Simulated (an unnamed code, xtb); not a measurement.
Breaking the S1–S2 bond in S2 (multiplicity 3 held). Energies count from the point at 1.904 Å.


R- and RO- levels are restricted; in cc, def2 and unpolarised 6-31G sets they are followed outwards from rest. U- levels take the lowest unrestricted solution at each point, which mixes spins at long bonds. Levels need not reach the same state.

Codes used: unnamed code (Gaussian orbitals); xtb for the GFN methods. Values without a source in brackets are computed. The GFN methods have no spin term and hold the electronic entropy of 300 K.

Question: One of these levels gives 242.6 kJ/mol for the energy at R = 7.615 Å. Which?
A. U-HF/cc-pV(D+d)Z
B. RO-HF/cc-pV(D+d)Z
C. GFN2-xTB

Answer: A, U-HF/cc-pV(D+d)Z. The others give 474.2 (GFN2-xTB), 1203.8 (RO-HF/cc-pV(D+d)Z)

Doubts at one or more of the structures used: a restricted determinant that unrestricted orbitals would lower (RO-HF/cc-pV(D+d)Z); a spin-contaminated determinant (U-HF/cc-pV(D+d)Z).

The unnamed code is an electronic-structure program.
